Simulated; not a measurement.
Input file for the program: U-CCSD(T)/cc-pV(D+d)Z on S2, 2S+1 = 3, a point of a bond scan (R = 5.140 Å). Files ending in .json are basis or fitting sets from the Basis Set Exchange.

Input:
```yaml
crystal:
  periodic: [false, false, false]
  atoms:
    - {symbol: S, position_ang: [-0.00000000, -0.00000000, -0.95183732]}
    - {symbol: S, position_ang: [0.00000000, 0.00000000, 4.18808421]}
basis:
  gaussian:
    orbitals: cc-pV_D+d_Z.json
magnetization: {spin_polarized: true, initial_magnetization: 2}
correlation: {method: ccsd_t, electrons: outside_noble_gas}
scf: {omitted_lower_state_checks: [cluster_reference]}
```

It printed:

```
Functional definition: HF
[...]
these checks for a lower state are left out or cut short: cluster_reference
integrals: 0.02 GiB planned
456 factors; integrals over basis functions are off by at most 1.7e-4 eV
mean field: 0.11 GiB planned
mean field evaluation 1: about -21623.2441 eV, gradient 4.0e0 eV
mean field evaluation 2: about -21623.2467 eV, gradient 4.0e0 eV
mean field evaluation 4: about -21623.4255 eV, gradient 2.2e-1 eV
mean field evaluation 8: about -21623.4254 eV, gradient 2.9e-2 eV
mean field evaluation 16: about -21625.1534 eV, gradient 6.2e0 eV
mean field evaluation 32: about -21632.3725 eV, gradient 5.3e-2 eV
mean field evaluation 64: about -21632.3780 eV, gradient 7.4e-9 eV
mean field evaluation 96: about -21632.3754 eV, gradient 5.5e-1 eV
mean field evaluation 128: about -21632.3781 eV, gradient 1.3e-3 eV
mean field evaluation 160: about -21631.7870 eV, gradient 8.7e0 eV
mean field evaluation 192: about -21632.3779 eV, gradient 3.9e-4 eV
mean field evaluation 224: about -21623.4254 eV, gradient 4.0e-3 eV
mean field evaluation 256: about -21628.2562 eV, gradient 1.0e-6 eV
mean field evaluation 288: about -21628.2500 eV, gradient 1.5e-6 eV
mean field evaluation 320: about -21632.3779 eV, gradient 1.4e-7 eV
mean field evaluation 352: about -21632.3780 eV, gradient 6.3e-5 eV
mean field evaluation 384: about -21632.3781 eV, gradient 3.4e-3 eV
mean field evaluation 416: about -21632.3779 eV, gradient 5.7e-4 eV
mean field evaluation 448: about -21631.5639 eV, gradient 5.0e0 eV
mean field evaluation 480: about -21624.2609 eV, gradient 5.3e0 eV
mean field evaluation 512: about -21632.3781 eV, gradient 2.0e-3 eV
mean field evaluation 544: about -21631.7720 eV, gradient 7.9e0 eV
mean field evaluation 576: about -21632.3781 eV, gradient 8.0e-2 eV
mean field evaluation 608: about -21632.3774 eV, gradient 5.9e-3 eV
mean field evaluation 640: about -21632.3670 eV, gradient 1.0e0 eV
mean field evaluation 672: about -21632.3654 eV, gradient 6.2e-1 eV
mean field evaluation 704: about -21632.3779 eV, gradient 5.5e-4 eV
mean field evaluation 736: about -21627.4615 eV, gradient 7.8e0 eV
mean field evaluation 768: about -21628.0813 eV, gradient 4.5e-1 eV
mean field evaluation 800: about -21623.4254 eV, gradient 4.0e-5 eV
mean field -21632.37813394 eV, -794.9752334699 hartree, gradient 2.2e-10 eV, S^2 3.029685; 27 other end points of the search recorded, 0 dependent functions left out
10 core orbitals not correlated
reference -21632.37813394 eV, -794.9752334699 hartree; 7, 5 occupied and 29, 31 virtual orbitals, 456 factors
second order -4.51116142 eV of doubles, -0.00000000 eV of singles
coupled cluster: 0.08 GiB planned
cycle   1  -5.36326801 eV  change   -8.5e-1 eV  update   6.4e-2
cycle   2  -5.65584364 eV  change   -2.9e-1 eV  update   2.9e-2
cycle   3  -5.69588583 eV  change   -4.0e-2 eV  update   1.8e-2
cycle   4  -5.76316651 eV  change   -6.7e-2 eV  update   1.5e-2
cycle   5  -5.78455122 eV  change   -2.1e-2 eV  update   5.8e-3
cycle   6  -5.78746068 eV  change   -2.9e-3 eV  update   1.7e-3
cycle   7  -5.78947436 eV  change   -2.0e-3 eV  update   3.6e-4
cycle   8  -5.78901089 eV  change    4.6e-4 eV  update   9.5e-5
cycle   9  -5.78903110 eV  change   -2.0e-5 eV  update   5.2e-5
cycle  10  -5.78909950 eV  change   -6.8e-5 eV  update   3.3e-5
cycle  11  -5.78910508 eV  change   -5.6e-6 eV  update   2.0e-5
cycle  12  -5.78910509 eV  change   -7.3e-9 eV  update   1.1e-5
coupled cluster: 0.08 GiB planned
perturbative correction -0.18457628 eV, -0.0067830530 hartree
WARN: the results are in doubt because among natural orbitals full CI differs from the method by -0.267 eV
Total energy: -21638.35181531 eV, -795.1947622108 hartree
In doubt: among natural orbitals full CI differs from the method by -0.267 eV
Checks for a lower state left out: cluster_reference
```

Self-consistency was reached. Its determinant has ⟨S²⟩ = 3.03, a mixture of spin states.

Warnings raised: large difference.

Cost: around 18 core-seconds (rough).
